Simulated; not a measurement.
Wurtzite ZnSe (metastable phase), treated with r²SCAN+rVV10 (PAW).

Numerical settings: plane-wave cutoff 560 eV, 12×12×6 k mesh (along the axes of the cell as run), Fermi–Dirac smearing 0.01 eV, scalar-relativistic PAW data made under PBE.

Shape and atoms are relaxed at each volume.

The direct gap at Γ against volume; x = 100 ln(V/22.448 Å³). One gap is withheld.

```
V (Å³/atom)      x  gap (eV)
-----------  -----  --------
21.550       -4.08     2.107
21.999       -2.02     2.017
22.448        0.00     1.930
22.897        1.98     1.844
23.346        3.92         ?
```

Task: Fit a straight line to the rows shown, give the volume deformation potential and predict the withheld gap.

Result: Means of the 4 rows: x̄ = -1.030, ȳ = 1.9745 eV. Σ(x − x̄)(y − ȳ) = -0.8848 and Σ(x − x̄)² = 20.404, so the slope is -0.0434 eV per unit of x, and dE_g/d ln V = -4.3 eV. At x = 3.92: 1.9745 + (-0.0434) × (3.92 − (-1.030)) = 1.760 eV. The run gives 1.762 eV, 0.002 eV above the line.

Spin–orbit coupling is not included.

Note: the bulk modulus comes from volumes at which shape and atoms were relaxed.
